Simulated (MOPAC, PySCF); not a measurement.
C$_{4}$H$_{6}$, SMILES `C=C=CC`, neutral singlet in the gas phase. 

Cartesian coordinates (Å):
```xyz
10

C      1.9578     0.6980     0.2809
C      0.8804     0.0720    -0.0920
C     -0.2004    -0.5511    -0.4618
C     -1.5760    -0.2552     0.0508
H      2.5474     0.3525     1.1244
H      2.3039     1.5849    -0.2407
H     -0.1017    -1.3470    -1.1980
H     -1.5591     0.5552     0.7795
H     -2.2416     0.0301    -0.7690
H     -2.0106    -1.1393     0.5261
```
Charge 0, spin multiplicity 1.

All levels are single points at this geometry (PBE0-D3(BJ)/def2-TZVP); Pople sets use spherical d functions. Orbital energies aren't observables, and empty levels follow the basis.

B3LYP/6-31G* in PySCF gives HOMO (eV) = -6.70.

**Question.** Estimate the HOMO (eV) from each of these levels: ωB97X-D3(BJ)/def2-TZVP in PySCF; B3LYP/3-21G in PySCF; B3LYP/6-311+G** in PySCF; BP86/6-31G* in PySCF; HF/3-21G in PySCF; HF/6-31G* in PySCF; HF/STO-3G in PySCF; PM6 in MOPAC.

**Answer.** 
| level | HOMO (eV) |
|---|---|
| ωB97X-D3(BJ)/def2-TZVP in PySCF | -9.61 |
| B3LYP/3-21G in PySCF | -6.77 |
| B3LYP/6-311+G** in PySCF | -7.02 |
| BP86/6-31G* in PySCF | -5.84 |
| HF/3-21G in PySCF | -9.68 |
| HF/6-31G* in PySCF | -9.64 |
| HF/STO-3G in PySCF | -8.18 |
| PM6 in MOPAC | -9.77 |
